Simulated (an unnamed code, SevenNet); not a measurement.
Elastic constant C11 (GPa) of 29 elemental solids other than molecular ones, computed with the machine-learned potential SevenNet-0 (trained on PBE and PBE+U data) and with r²SCAN (PAW; the unnamed code). The set holds measured phases with no doubt noted on the run or the magnetic state but for the caveats below. 4 more of the class have both values but aren't in it, for one of these reasons: built or high-temperature cells, doubts on the run or the magnetic state, unlike cells, values of zero, layered or molecular crystals. Solids without a value at one level (not run, failed, or a magnetic order lost), or held back for tests, aren't counted.

All rows, in order of the shift (worked out from unrounded values):

```json
[
 {"solid": "bcc Li", "SevenNet-0": "20.5", "r²SCAN": "14.7", "shift (%)": "-28"},
 {"solid": "fcc Sr", "SevenNet-0": "17.8", "r²SCAN": "14.7", "shift (%)": "-17.4"},
 {"solid": "fcc Ca", "SevenNet-0": "21.9", "r²SCAN": "22.9", "shift (%)": "+4.5"},
 {"solid": "fcc Pd", "SevenNet-0": "193", "r²SCAN": "213", "shift (%)": "+10.0"},
 {"solid": "diamond-structure Si", "SevenNet-0": "152", "r²SCAN": "168", "shift (%)": "+10.3"},
 {"solid": "bcc Na", "SevenNet-0": "7.83", "r²SCAN": "8.89", "shift (%)": "+13.6"},
 {"solid": "fcc Cu", "SevenNet-0": "175", "r²SCAN": "202", "shift (%)": "+15.3"},
 {"solid": "fcc Pt", "SevenNet-0": "282", "r²SCAN": "329", "shift (%)": "+16.8"},
 {"solid": "fcc Ag", "SevenNet-0": "104", "r²SCAN": "124", "shift (%)": "+19.2"},
 {"solid": "fcc Au", "SevenNet-0": "143", "r²SCAN": "172", "shift (%)": "+19.9"},
 {"solid": "fcc Al", "SevenNet-0": "107", "r²SCAN": "132", "shift (%)": "+23"},
 {"solid": "fcc Pb", "SevenNet-0": "38.0", "r²SCAN": "50.5", "shift (%)": "+33"},
 {"solid": "double-hcp La", "SevenNet-0": "31.1", "r²SCAN": "42.7", "shift (%)": "+37"},
 {"solid": "hcp Mg", "SevenNet-0": "50.1", "r²SCAN": "72.2", "shift (%)": "+44"},
 {"solid": "fcc Rh", "SevenNet-0": "300", "r²SCAN": "447", "shift (%)": "+49"},
 {"solid": "hcp Tc", "SevenNet-0": "342", "r²SCAN": "514", "shift (%)": "+50"},
 {"solid": "hcp Sc", "SevenNet-0": "64.9", "r²SCAN": "99.6", "shift (%)": "+54"},
 {"solid": "hcp Re", "SevenNet-0": "412", "r²SCAN": "643", "shift (%)": "+56"},
 {"solid": "hcp Zr", "SevenNet-0": "97.0", "r²SCAN": "153", "shift (%)": "+58"},
 {"solid": "bcc K", "SevenNet-0": "2.37", "r²SCAN": "3.88", "shift (%)": "+64"},
 {"solid": "hcp Zn", "SevenNet-0": "135", "r²SCAN": "222", "shift (%)": "+64"},
 {"solid": "hcp Ti", "SevenNet-0": "112", "r²SCAN": "188", "shift (%)": "+67"},
 {"solid": "hcp Os", "SevenNet-0": "463", "r²SCAN": "784", "shift (%)": "+69"},
 {"solid": "fcc Ir", "SevenNet-0": "370", "r²SCAN": "633", "shift (%)": "+71"},
 {"solid": "diamond", "SevenNet-0": "643", "r²SCAN": "1112", "shift (%)": "+73"},
 {"solid": "hcp Y", "SevenNet-0": "43.1", "r²SCAN": "76.9", "shift (%)": "+78"},
 {"solid": "hcp Be", "SevenNet-0": "166", "r²SCAN": "338", "shift (%)": "+104"},
 {"solid": "hcp Cd", "SevenNet-0": "62.6", "r²SCAN": "128", "shift (%)": "+105"},
 {"solid": "diamond-structure Ge", "SevenNet-0": "61.1", "r²SCAN": "127", "shift (%)": "+107"}
]
```

The shift from SevenNet-0 to r²SCAN has a median of +49 %, and eight in ten lie between +8.9 % and +84 %; r²SCAN is the larger in 27 of 29. Each level is at its own cell, so the shift holds the change of volume too.

The unnamed code's runs of these crystals have no spin polarisation. A magnetic state wasn't tried for fcc Pd, hcp Sc, fcc Pt, hcp Ti, hcp Y, fcc Rh with meta-GGA or hybrid levels, which favour moments.

Spin–orbit coupling is left out, also for the solids with elements from indium on (fcc Pt, hcp Os, double-hcp La, fcc Ir, hcp Re, fcc Pb, fcc Au); its size isn't shown.

Each level is taken at its own relaxed cell. The unnamed code's density-functional and Hartree–Fock values are scalar-relativistic unless marked +SOC, with PAW data made under PBE.
